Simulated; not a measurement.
Ideal-gas functions of CH2ClFO2, SMILES `OC(O)(F)Cl` at 500 K and 1 bar, from a frequency run at PBE0-D4/def2-TZVP.

Molar mass 100.48 g/mol, point group C1 (symmetry number 1), electronic degeneracy 1, moments of inertia 88.971, 153.332, 154.546 u Å². Harmonic wavenumbers (cm⁻¹, unscaled): 246, 301, 358, 423, 461, 565, 581, 744, 974, 1115, 1238, 1332, 1366, 3801, 3851.

Use S(trans) = R[1.5 ln M + 2.5 ln T − 1.1517]; rotational temperatures θ = 24.2544 K / I; S(rot) = R[ln(√π/σ · √(T³/θAθBθC)) + 1.5]; for each mode x = 1.438777 ν̃/T, S = R[x/(eˣ − 1) − ln(1 − e⁻ˣ)] and H = RT x/(eˣ − 1); 1 cm⁻¹ = 0.0119627 kJ/mol; R = 8.31446 J/(mol·K).

By hand: the entropy, in J/(mol·K).

Translation 177.1. Rotation: θ = 0.2726, 0.1582, 0.1569 K, giving 115.5. Vibration, mode by mode: 11.36, 9.76, 8.43, 7.18, 6.55, 5.13, 4.95, 3.41, 2.02, 1.47, 1.10, 0.89, 0.82, 0.00, 0.00, in all 63.1. Electronic 0.0. Sum 355.7 J/(mol·K).

By hand: H − E and G − E in kJ/mol, counted from the electronic energy.

Zero-point energy ½ × 17356 × 0.0119627 = 103.8; thermal vibration 18.8; translation, rotation and pV give 4 RT = 16.6. H − E = 139.2 kJ/mol, and G − E = 139.2 − 500 × 355.7/1000 = -38.7 kJ/mol.

Vibration gives 18 % of the entropy. The sum counts one conformer and one mirror image; others add a mixing term.

Wall times of runs on this molecule (7 atoms): PBE0-D4/def2-TZVP relaxation, 31 s; PBE0-D4/def2-TZVP vibrational analysis, 1.9 min. They ran on 2 threads of Arm Neoverse V1. The hosts were shared with other jobs. The program was a development build.
